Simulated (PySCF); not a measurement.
## Field gradients at the hydrogen positions

Species: C4H7OP.
Geometry (GFN2-xTB, Å), atoms numbered from 1 in this order:
```xyz
13
C4H7OP angstrom
C     -2.4588    0.0616    0.4226
O     -1.1564    0.5836    0.6061
C     -0.1884   -0.0258   -0.0596
C      1.1031   -0.1342   -0.2571
C      2.4633    0.2904    0.1132
P      0.1538   -1.2984   -1.3398
H     -3.1565    0.8647    0.6547
H     -2.6033   -0.2745   -0.6089
H     -2.6284   -0.7818    1.0990
H      3.1219   -0.5739    0.1858
H      2.4396    0.8086    1.0706
H      2.8706    0.9624   -0.6432
H      0.0350   -0.4821   -2.5016
```

Level: PBE0/pcSseg-1 (PySCF, non-relativistic); Q(2H) = 0.00286 b; rigid geometry, the same for H and D, with no vibrational averaging.

**Question.** Rank these positions by the coupling χzz of a deuteron there, largest first.
A. H11 (methyl hydrogen)
B. H9 (methyl hydrogen)
C. H13 (P–H hydrogen)
D. H7 (methyl hydrogen)

**Answer.** A (209 kHz), D (204 kHz), B (196 kHz), C (115 kHz).

**Question.** Give the electric field gradient Vzz (the principal value of largest size), its asymmetry and the 2H coupling at each hydrogen.

**Answer.** 
```csv
atom,bonded to,bond length (Å),Vzz (au),η,χzz (kHz)
H7,C1,1.089,0.3030,0.08,204
H8,C1,1.095,0.2891,0.10,194
H9,C1,1.094,0.2920,0.08,196
H10,C5,1.089,0.3103,0.02,208
H11,C5,1.089,0.3111,0.02,209
H12,C5,1.091,0.3088,0.02,208
H13,P6,1.425,0.1704,0.03,115
```

**Question.** Average by the element that carries the hydrogen.

**Answer.** on C: 203 kHz over 6 positions, mean bond length 1.091 Å; on P: 115 kHz over 1 position, mean bond length 1.425 Å.

Isolated species at its GFN2-xTB geometry (one conformer only). GFN2-xTB bond lengths can be off by several hundredths of an ångström, more for odd bonds, and the gradients follow them. The small basis limits the accuracy of the gradients.

Timing: the PBE0/pcSseg-1 NMR shielding run behind this (13 atoms in its input) took 15 s on one thread of Intel Xeon Platinum 8375C, with a peak memory of 0.7 GiB. The host was shared with other jobs, which can slow a run.
